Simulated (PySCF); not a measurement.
Input of a run (PBE0-D3(BJ)/def2-TZVP geometry optimisation, gas phase (PySCF 2.14.0)), started from GFN2-xTB:
```
{"job": {"xc": "PBE0", "basis": "def2-TZVP", "d3": "d3bj", "grid": 2, "kind": "geom"}, "charge": 0, "multiplicity": 1}
C      2.977140     0.042218    -0.350380
C      1.811414    -0.217745    -0.420729
C      0.395025    -0.512289    -0.488577
C     -0.418599     0.423455     0.412062
C     -1.906652     0.106284     0.336193
H      4.001724     0.259491    -0.297434
H      0.060628    -0.408158    -1.525514
H      0.234118    -1.550725    -0.182700
H     -0.071579     0.321219     1.442900
H     -0.245246     1.457389     0.105039
H     -2.097048    -0.917314     0.653309
H     -2.473302     0.774441     0.980583
H     -2.272010     0.222221    -0.682479
```

Output (energies in Eh, forces in Eh/bohr):
```
step   0  E = -195.11025666  max force = 0.012041
step   1  E = -195.11078161  max force = 0.001952
step   2  E = -195.11079455  max force = 0.000365
optimisation converged
```

Q: Summarise the run.

A: The energy falls by 1.4 kJ/mol over 3 energy and gradient evaluations, the largest force component goes from 0.0120 to 3.6e-04 Eh/bohr, and the atoms move by 0.029 Å rms after alignment. The bond that changes most is C1–H6 (terminal alkyne carbon to alkyne hydrogen), which lengthens by 0.015 Å. Bonds longer at the end by more than 0.005 Å: 3 of 12; shorter: 1. The energy never rose by more than 1e-6 Eh on the way. The first step brought 98 % of the lowering.

Q: What are the final bond lengths?

A: C1≡C2 1.201 Å, C2–C3 1.452 Å, C3–C4 1.529 Å, C4–C5 1.517 Å, C1–H6 1.064 Å, C3–H7 1.096 Å, C3–H8 1.096 Å, C4–H9 1.094 Å, C4–H10 1.094 Å, C5–H11 1.093 Å, C5–H12 1.092 Å, C5–H13 1.094 Å. Numbering counts from 1 in the input's order; the species is 1-pentyne (`C#CCCC`).

The run used 203 basis functions and 25 SCF cycles in all. Time: 29 s wall; peak memory 0.84 GiB. Hardware: one thread of an Arm Neoverse V2, on a shared host.

No PBE0-D3(BJ)/def2-TZVP frequencies stand behind this structure, so it isn't proved a minimum. The numbers are those of one conformer.

Conformer computed: `[CH:1]#[C:2][CH2:3][CH2:4][CH3:5]`: C2–C3–C4–C5 -179°.
